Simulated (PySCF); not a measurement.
Input of a run (PBE0-D3(BJ)/def2-SVP geometry optimisation, gas phase (PySCF 2.14.0)), started from GFN2-xTB:
```
{"job": {"xc": "PBE0", "basis": "def2-SVP", "d3": "d3bj", "grid": 1, "kind": "geom"}, "charge": 0, "multiplicity": 1}
C      2.645121    -0.069141    -0.910403
N      1.870311    -0.969046    -0.483179
N      1.170440    -1.011141     0.586525
C     -0.058680    -0.813134     0.792100
C     -1.049567    -0.248635    -0.182930
C     -1.823428     0.917640     0.427501
H      2.725591     0.926072    -0.477772
H      3.268968    -0.309238    -1.754724
H     -0.422821    -1.081593     1.775107
H     -0.526000     0.073170    -1.086632
H     -1.752853    -1.039336    -0.462458
H     -2.550604     1.303960    -0.282853
H     -1.145828     1.723770     0.699943
H     -2.351328     0.596179     1.322675
```

Output (energies in Eh, forces in Eh/bohr):
```
step   0  E = -266.16860545  max force = 0.019569
step   1  E = -266.17365195  max force = 0.005708
step   2  E = -266.17387393  max force = 0.014599
step   3  E = -266.17487494  max force = 0.009630
step   4  E = -266.17477058  max force = 0.006063
step   5  E = -266.17498552  max force = 0.002967
step   6  E = -266.17507504  max force = 0.002006
step   7  E = -266.17509729  max force = 0.001159
step   8  E = -266.17511330  max force = 0.000749
step   9  E = -266.17513258  max force = 0.001303
step  10  E = -266.17518117  max force = 0.002641
step  11  E = -266.17530676  max force = 0.005514
step  12  E = -266.17539412  max force = 0.005095
step  13  E = -266.17556046  max force = 0.001949
step  14  E = -266.17561945  max force = 0.001206
step  15  E = -266.17565908  max force = 0.001114
step  16  E = -266.17567290  max force = 0.000412
optimisation converged
```

Question: Summarise the run.

Answer: The energy falls by 18.6 kJ/mol over 17 energy and gradient evaluations, the largest force component goes from 0.0196 to 4.1e-04 Eh/bohr, and the atoms move by 0.589 Å rms after alignment. The bond that changes most is N2–N3 (both ends C=N nitrogen), which lengthens by 0.056 Å. Bonds longer at the end by more than 0.005 Å: 11 of 13; shorter: 0. Among the angles that change most is N2–N3–C4, from 131.6° to 120.0°. Among the dihedrals that turn most is N3–C4–C5–C6, from -128° to -94°. The energy rose by more than 1e-6 Eh at step 4. The first step brought 71 % of the lowering.

Question: What are the final bond lengths?

Answer: C1=N2 1.270 Å, N2–N3 1.335 Å, N3=C4 1.276 Å, C4–C5 1.497 Å, C5–C6 1.528 Å, C1–H7 1.102 Å, C1–H8 1.095 Å, C4–H9 1.098 Å, C5–H10 1.103 Å, C5–H11 1.102 Å, C6–H12 1.100 Å, C6–H13 1.100 Å, C6–H14 1.101 Å. Numbering counts from 1 in the input's order; the species is `C=N/N=C\CC`.

The run used 124 basis functions and 125 SCF cycles in all. Time: 56 s of wall time; peak memory 0.56 GiB. Hardware: one thread of an Arm Neoverse V2, shared host with 192 logical CPUs at a one-minute load of 46.

No PBE0-D3(BJ)/def2-SVP frequencies stand behind this structure, so it isn't proved a minimum. One conformer, not necessarily the lowest.
